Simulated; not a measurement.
Input file:

```yaml
crystal:
  periodic: [false, false, false]
  atoms:
    - {symbol: Cl, position_ang: [0.000000, -0.255904, 1.630619]}
    - {symbol: Ga, position_ang: [0.000000, 0.365459, -0.398774]}
    - {symbol: F, position_ang: [0.000000, -0.960522, -1.532041]}
    - {symbol: H, position_ang: [0.000000, 1.825529, -0.893205]}
basis:
  gaussian: {orbitals: STO-3G}
total_charge: 1
magnetization: {spin_polarized: false, initial_magnetization: 1}
correlation: {method: fic_mrcisd_q, electrons: valence, active_space: {window: {electrons: 3, orbitals: 3}, states: [{multiplicity: 2, weights: [0]}]}}
accuracy: high
scf: {lower_state_search: light}
```

```sh
$ dft run in.yaml --threads 1 --pin off --events-out ev --progress --plain --max-ram 2393MiB
```

**Question.** One thing in this input was set wrong on purpose, beside settings that are merely unusual. What is the gravest fault, and what does the program do?

**Answer.** Impossible set of states or weights. How the run ends: refused.
```
Error: set 0 asks for 1 states and needs as many positive weights; it has [0.0]
```

Cost: the run behind this (4 atoms in its input) lasted 0.03 s of wall time on one thread of Arm Neoverse V1. The host was shared with other jobs. The program was a development build.
